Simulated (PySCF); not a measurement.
Part of a log for beta-butyrolactone (`C[C@H]1CC(=O)O1`): ground state, then the species with a core hole.

Computed with PySCF 2.14.0, delta-SCF UKS SCAN, pcX-2 on the ionised atom, pcseg-1 elsewhere, spin-free X2C. The program numbers atoms from 0. The cycles run on a coarse integration grid; for E(ground) and E(ion) the exchange–correlation energy is redone on a finer one, so they differ from the last cycle, and only they enter the binding energy.

Coordinates (Å, GFN2-xTB):
```
C      1.430569     0.361944    -0.499684
C      0.381195    -0.351754     0.324385
C     -0.927821     0.409285     0.592071
C     -1.533142    -0.704013    -0.243715
O     -2.618622    -0.996482    -0.625872
O     -0.353719    -1.338602    -0.443216
H      1.882503     1.153212     0.092727
H      2.202577    -0.338525    -0.806195
H      0.979812     0.792780    -1.390434
H      0.822574    -0.828904     1.203720
H     -0.995585     1.398654     0.147084
H     -1.269142     0.441720     1.623102
```

```
ground state, core basis on atom 0 (C), 145 functions
  cycle   1  E = -306.31662509  |g| = 8.45e-01
  cycle   2  E = -305.83141171  |g| = 1.77e+00
  cycle   3  E = -306.42738805  |g| = 3.84e-01
  cycle   4  E = -306.45701468  |g| = 1.19e-01
  cycle   5  E = -306.45912289  |g| = 5.31e-02
  cycle   6  E = -306.45973543  |g| = 7.96e-03
  cycle   7  E = -306.45974810  |g| = 3.16e-03
  cycle   8  E = -306.45975085  |g| = 6.53e-04
  cycle   9  E = -306.45975089  |g| = 2.05e-04
  E(ground) = -306.47609476 Eh
hole in C 1s of atom 0
  cycle   1  E = -295.20293192  |g| = 1.50e+00
  cycle   2  E = -294.64732261  |g| = 1.74e+00
  cycle   3  E = -295.70386044  |g| = 3.63e-01
  cycle   4  E = -295.71997359  |g| = 3.03e-01
  ...
  cycle   9  E = -295.75616844  |g| = 1.51e-03
  cycle  10  E = -295.75616906  |g| = 7.26e-04
  cycle  11  E = -295.75616958  |g| = 2.27e-04
  E(ion) = -295.77112144 Eh   <S^2> = 0.7667   hole on atom = 1.000
```

Problem. What is the C 1s binding energy of atom 0?

Solution. (-295.771121 − (-306.476095)) Eh × 27.2114 eV/Eh = 291.30 eV, for the methyl carbon.

```
ground state, core basis on atom 4 (O), 145 functions
  cycle   1  E = -306.48919158  |g| = 1.00e-01
  cycle   2  E = -306.48717128  |g| = 1.12e-01
  cycle   3  E = -306.48832706  |g| = 8.04e-02
  cycle   4  E = -306.48952678  |g| = 8.38e-03
  cycle   5  E = -306.48954208  |g| = 1.55e-03
  cycle   6  E = -306.48954189  |g| = 6.09e-04
  cycle   7  E = -306.48954351  |g| = 6.24e-05
  E(ground) = -306.50300567 Eh
hole in O 1s of atom 4
  cycle   1  E = -285.89407391  |g| = 2.22e+00
  cycle   2  E = -285.11828407  |g| = 2.36e+00
  cycle   3  E = -286.44503398  |g| = 8.07e-01
  cycle   4  E = -286.51980618  |g| = 7.08e-01
  ...
  cycle   8  E = -286.71941762  |g| = 4.42e-03
  cycle   9  E = -286.71942684  |g| = 1.08e-03
  cycle  10  E = -286.71942779  |g| = 4.73e-04
  E(ion) = -286.73379286 Eh   <S^2> = 0.7648   hole on atom = 1.000
```

Problem. What is the O 1s binding energy of atom 4?

Solution. (-286.733793 − (-306.503006)) Eh × 27.2114 eV/Eh = 537.95 eV, for the ester carbonyl oxygen.

```
ground state, core basis on atom 1 (C), 145 functions
  cycle   1  E = -306.46471549  |g| = 6.07e-02
  cycle   2  E = -306.46466943  |g| = 2.78e-02
  cycle   3  E = -306.46466821  |g| = 2.93e-02
  cycle   4  E = -306.46482132  |g| = 1.32e-02
  cycle   5  E = -306.46485631  |g| = 1.17e-03
  cycle   6  E = -306.46485591  |g| = 4.34e-04
  E(ground) = -306.48106160 Eh
hole in C 1s of atom 1
  cycle   1  E = -295.13888692  |g| = 1.51e+00
  cycle   2  E = -292.24431486  |g| = 2.82e+00
  cycle   3  E = -295.07299332  |g| = 1.21e+00
  cycle   4  E = -295.60272660  |g| = 5.19e-01
  ...
  cycle  10  E = -295.70317470  |g| = 1.92e-03
  cycle  11  E = -295.70317779  |g| = 7.39e-04
  cycle  12  E = -295.70317891  |g| = 2.02e-04
  E(ion) = -295.71793732 Eh   <S^2> = 0.7775   hole on atom = 1.000
```

Problem. What is the C 1s binding energy of atom 1?

Solution. (-295.717937 − (-306.481062)) Eh × 27.2114 eV/Eh = 292.88 eV, for the sp3 carbon bound to oxygen.

```
ground state, core basis on atom 3 (C), 145 functions
  cycle   1  E = -306.46941848  |g| = 5.89e-02
  cycle   2  E = -306.46938290  |g| = 2.21e-02
  cycle   3  E = -306.46936795  |g| = 2.41e-02
  cycle   4  E = -306.46949920  |g| = 5.61e-03
  cycle   5  E = -306.46950586  |g| = 9.86e-04
  cycle   6  E = -306.46950510  |g| = 5.70e-04
  cycle   7  E = -306.46950568  |g| = 1.13e-04
  E(ground) = -306.48576536 Eh
hole in C 1s of atom 3
  cycle   1  E = -295.09665044  |g| = 1.51e+00
  cycle   2  E = -292.61147223  |g| = 2.51e+00
  cycle   3  E = -295.34988507  |g| = 7.30e-01
  cycle   4  E = -295.32900632  |g| = 8.53e-01
  ...
  cycle  10  E = -295.64099334  |g| = 1.53e-03
  cycle  11  E = -295.64099582  |g| = 7.23e-04
  cycle  12  E = -295.64099715  |g| = 3.15e-04
  E(ion) = -295.65522720 Eh   <S^2> = 0.7807   hole on atom = 1.000
```

Problem. What is the C 1s binding energy of atom 3?

Solution. (-295.655227 − (-306.485765)) Eh × 27.2114 eV/Eh = 294.71 eV, for the ester carbonyl carbon.

The ground state is recomputed for each atom, because the flexible core basis sits on the ionised atom alone; energies of different blocks can't be mixed. Isolated species at its GFN2-xTB geometry, gas phase.

Time: 91 s wall. Hardware: one thread, x86-64 server, no GPU, on a shared host.
Labels such as C1 count atoms from 1, the log's own numbers from 0.
